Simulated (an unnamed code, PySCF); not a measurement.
System: CH5BNO (charge 0, doublet). It need not be the lowest isomer of its formula. 
Structure (B3LYP-D3(BJ)/def2-TZVP (unnamed code) minimum search):
```xyz
9

C     -1.2535     0.7756     0.4226
N     -0.6649    -0.5490     0.2376
B      0.6264    -0.8133    -0.2052
O      1.5179     0.1696    -0.5273
H     -1.5513     0.9366     1.4619
H     -0.5163     1.5301     0.1571
H     -2.1310     0.9131    -0.2144
H     -1.2718    -1.3198     0.4583
H      2.3705    -0.1612    -0.8175
```
Charge 0, spin multiplicity 2.


Property: enthalpy of formation at 298 K (from the atomisation energy, B3LYP-D3(BJ)/def2-TZVP harmonic zero-point and thermal terms from PySCF, and the atoms' enthalpies of formation in the G2/97 table, which holds older values for B and Si; no spin-orbit terms, and no core term in the frozen-core levels), in kcal/mol. Correlated levels leave the core frozen unless marked. Open shells are spin-unrestricted. No spin-orbit coupling. Non-relativistic. The coupled-cluster limit lacks core correlation, which all-electron functionals hold. Basis-set limits of correlation are two-point, X^-3; Hartree-Fock from the larger set.

```tsv
level	program	enthalpy of formation at 298 K (kcal/mol)	minus last row
PBE-D3(BJ)/def2-TZVPD	unnamed code + dftd3	-69.0	-26.6
BLYP-D4/def2-TZVPD	unnamed code + dftd4	-51.0	-8.6
HSE06/def2-TZVPD	unnamed code	-48.3	-5.9
LC-wPBE-D4/def2-TZVPD	unnamed code + dftd4	-50.8	-8.4
B2GP-PLYP-D3(BJ)/def2-TZVPD	unnamed code + dftd3	-35.9	6.5
CCSD(T)/cc-pVQZ	unnamed code	-33.7	8.7
CCSD(T)/CBS(cc-pVTZ,cc-pVQZ)	unnamed code	-42.4	0.0
```
